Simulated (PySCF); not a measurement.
# 2-cyclopenten-1-one: full NMR table

| Property | Result |
| --- | --- |
| Formula | C5H6O |
| SMILES | O=C1C=CCC1 |
| InChI | InChI=1S/C5H6O/c6-5-3-1-2-4-5/h1,3H,2,4H2 |
| Degrees of unsaturation | 3 |
| Carbon signals | 5 |
| Proton signals | 4 |

Bonds (- single, = double, # triple, : aromatic): O1=C2 1.206 Å, C2-C3 1.481 Å, C3=C4 1.341 Å, C4-C5 1.502 Å, C5-C6 1.530 Å, C6-C2 1.529 Å. C3 carries H7; C4 carries H8; C5 carries H9, H10; C6 carries H11, H12.

PySCF 2.14 calculation with geometry from PBE0-D3(BJ)/def2-SVP, J: B3LYP/pcJ-1 (without the spin–dipole term) and PBE0/pcSseg-1 with gauge-including orbitals; no solvent model, single conformer, averaged over atoms made equivalent by symmetry, fast rotation or ring inversion, relativity neglected.

δ = σ(ref) − σ, references computed at the same level: $^{1}$H and $^{13}$C against TMS; $^{17}$O vs H2O.

```tsv
carbon	δC, type	δH (multiplicity, J in Hz)	HMBC from (abs. J ≥ 3 Hz)	span of the C tensor (ppm)
C2	208.3, C	–	H8, H7, H11/H12	161
C3	142.9, CH	6.32 (dt, 6.5, 3.1)	H8, H9/H10	201
C4	172.5, CH	7.73 (dt, 6.5, 3.6)	H7, H9/H10, H11/H12	270
C5	31.4, CH2	2.54 (m)	H8, H7	21
C6	34.4, CH2	2.11 (m)	H8, H7	32
```

Other nuclei:
```tsv
atoms	nucleus	environment	δ (ppm)	σ (ppm)
O1	$^{17}$O	ketone oxygen	624.5	-290.0
```

Selected couplings (Hz, signed; the shortest-range and largest first, 30 at most; isotopes $^{13}$C, $^{1}$H): $^{1}J$(C3,H7) 180.2, $^{1}J$(C4,H8) 172.3, $^{1}J$(C6,H11) 138.0, $^{1}J$(C5,H9) 137.3, $^{1}J$(C3,C4) 73.4, $^{1}J$(C2,C3) 53.4, $^{1}J$(C2,C6) 40.5, $^{1}J$(C5,C6) 38.6, $^{1}J$(C4,C5) 36.9, $^{2}J$(C3,C6) 24.1, $^{2}J$(C2,C4) 10.1, $^{2}J$(C2,C5) 5.5, $^{2}J$(C3,C5) 1.2, $^{3}J$(H9,H11) 8.3, $^{3}J$(H7,H8) 6.5, $^{3}J$(H8,H9) 3.6, $^{3}J$(H9,H12) 2.0, $^{4}J$(H7,H9) -3.1.

1. Carbon types of the structure: 1 × C, 2 × CH, 2 × CH2, which accounts for all hydrogens.
2. δC 208.3: ketone carbonyl carbon; the double bond to the heteroatom, with no lone-pair donor beside it, deshields it most.
3. δC 172.5: β carbon of a C=C–C=O unit; conjugation with the carbonyl draws π density from the β position.
4. δC 142.9: α carbon of a C=C–C=O unit; an sp2 carbon of a C=C bond.
5. δH 7.73: hydrogen on a β carbon of a C=C–C=O unit; a vinylic proton, deshielded by the sp2 carbon and the C=C anisotropy.
6. δH 2.11: hydrogen on an sp3 CH2 α to a carbonyl; α to C=O.
7. The protons at 6.32 and 7.73 share a coupling of 6.5 Hz (vicinal, cis across C=C).

Splittings below 1 Hz are ignored in the labels, and close J values are merged. Couplings among chemically equivalent protons are left out too, so labels in AA′BB′ or AA′XX′ sets are apparent multiplicities. Unscaled 3J(H,H) at this level run about 10 % above measured values. Shifts are as computed. Against solution values, carbons near 30 ppm lie about +2 ppm off and those near 130 ppm about +5 ppm. Of 1211 compounds with measured shifts, 218 miss one by over three times the rms of a fit or turn the order of signals round; such compounds aren't used in these exercises. Unscaled 17O shifts of doubly bonded oxygen tend to come out too high, by tens of ppm or more. Experimental scales use liquid or dissolved standards, which lie at an offset from isolated H2O (liquid H2O: subtract about 36 ppm).

Wall times with 12 atoms in the input: PBE0/pcSseg-1 NMR shielding, 9.6 s; B3LYP/pcJ-1 indirect spin-spin coupling, 20 s. They ran on one thread (processor not recorded). Each time covers all that its run computed.
